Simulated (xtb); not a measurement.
xtb input (GFN2-xTB):

```bash
xtb mol.xyz --gfn 2 --ohess tight --chrg 1 --uhf 0
```
mol.xyz:
```
4

F      0.18306271     1.13467664    -0.64029966
O      0.13927478     0.00676079     0.25235047
F      0.13041812    -1.08028655    -0.61451536
H     -0.45561439     0.03087279     1.05791835
```

End of the output:

```
    mode    ω/cm⁻¹     T·S(HO)/kcal·mol⁻¹    T·S(FR)/kcal·mol⁻¹   T·S(vib)
   ------------------------------------------------------------------------
   ------------------------------------------------------------------------

   temp. (K)  partition function   enthalpy   heat capacity  entropy
                                   cal/mol     cal/K/mol   cal/K/mol   J/K/mol
Note: The following floating-point exceptions are signalling: IEEE_DENORMAL
normal termination of xtb
 298.15  VIB   1.25                  349.283      3.587      1.608
         ROT  0.115E+05              888.752      2.981     21.563
         INT  0.143E+05             1238.035      6.568     23.171
         TR   0.395E+27             1481.254      4.968     37.919
         TOT                        2719.2890    11.5363    61.0896   255.5991

       T/K    H(0)-H(T)+PV         H(T)/Eh          T*S/Eh         G(T)/Eh
   ------------------------------------------------------------------------
    298.15    0.433346E-02    0.194806E-01    0.290257E-01   -0.954504E-02
   ------------------------------------------------------------------------

         :::::::::::::::::::::::::::::::::::::::::::::::::::::
         ::                  THERMODYNAMIC                  ::
         :::::::::::::::::::::::::::::::::::::::::::::::::::::
         :: total free energy         -13.237258460305 Eh   ::
         ::.................................................::
         :: total energy              -13.227713420365 Eh   ::
         :: zero point energy           0.015147160689 Eh   ::
         :: G(RRHO) w/o ZPVE           -0.024692200629 Eh   ::
         :: G(RRHO) contrib.           -0.009545039940 Eh   ::
         :::::::::::::::::::::::::::::::::::::::::::::::::::::

optimized geometry written to: xtbopt.xyz

           -------------------------------------------------
          | TOTAL ENERGY              -13.227713420365 Eh   |
          | TOTAL ENTHALPY            -13.208232796796 Eh   |
          | TOTAL FREE ENERGY         -13.237258460305 Eh   |
          | GRADIENT NORM               0.000039881636 Eh/α |
          | HOMO-LUMO GAP               6.542900623476 eV   |
           -------------------------------------------------

------------------------------------------------------------------------
------------------------------------------------------------------------
 total:
 SCF:
 ANC optimizer:
 analytical hessian:
```

It need not be the lowest isomer of its formula.
